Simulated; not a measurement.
```yaml
crystal:
  periodic: [false, false, false]
  atoms:
    - {symbol: C, position_ang: [-0.452180, -0.406863, 1.280587]}
    - {symbol: C, position_ang: [1.320978, -0.473854, -0.634647]}
    - {symbol: C, position_ang: [-0.784755, 1.889568, 0.204318]}
    - {symbol: C, position_ang: [-1.411735, 0.596841, 0.595057]}
    - {symbol: N, position_ang: [0.564047, -0.084067, -1.820939]}
    - {symbol: C, position_ang: [0.441933, -1.239178, 0.357640]}
    - {symbol: H, position_ang: [-1.051965, -1.108999, 1.887176]}
    - {symbol: H, position_ang: [0.181537, 0.144988, 2.000201]}
    - {symbol: H, position_ang: [2.215146, -1.094786, -0.866034]}
    - {symbol: H, position_ang: [1.702205, 0.444713, -0.151831]}
    - {symbol: H, position_ang: [-0.455985, 2.061775, -0.822090]}
    - {symbol: H, position_ang: [-0.538117, 2.631287, 0.972038]}
    - {symbol: H, position_ang: [-1.859224, 0.111920, -0.289500]}
    - {symbol: H, position_ang: [-2.235846, 0.795560, 1.306917]}
    - {symbol: H, position_ang: [0.302180, -0.919745, -2.346207]}
    - {symbol: H, position_ang: [1.150824, 0.466482, -2.448129]}
    - {symbol: H, position_ang: [-0.182851, -1.950513, -0.217043]}
    - {symbol: H, position_ang: [1.093788, -1.865127, 0.992485]}
basis:
  gaussian: {orbitals: def2-mTZVP, point_charges: [{charge: 1.00, position_ang: [6.188, -0.366, 0.677]}]}
magnetization: {spin_polarized: true, initial_magnetization: 1}
hamiltonian: {xc: {name: r2SCANh}, dispersion: d4}
scf: {lower_state_search: off}
```

```sh
$ dft run in.yaml --threads 4 --pin off --events-out ev --progress --plain --max-ram 8704MiB
```

Output, abridged:

```
Functional definition: r2SCANh
1586 factors; their error is unknown
mean field evaluation 1: about -6850.8589 eV, gradient 5.8e1 eV
mean field evaluation 2: about -6835.6339 eV, gradient 8.0e1 eV
mean field evaluation 4: about -6866.3481 eV, gradient 3.1e0 eV
mean field evaluation 8: about -6866.3958 eV, gradient 1.0e-1 eV
mean field evaluation 16: about -6866.3049 eV, gradient 4.2e-4 eV
mean field -6866.30491885 eV, -252.3320516193 hartree, gradient 5.8e-6 eV, S^2 0.756976; 0 other end points of the search recorded, 0 dependent functions left out
reference -6866.30493377 eV, -252.3320521675 hartree; 25, 24 occupied and 125, 126 virtual orbitals, 1586 factors
Total energy: -6866.41065639 eV, -252.3359374019 hartree
Checks for a lower state left out: stability, starts, cluster_reference, orbital_swaps, neighbouring_geometries, increment
```

Hardware: 4 threads of Intel Xeon 6975P-C on a shared host. Wall time 3 s.
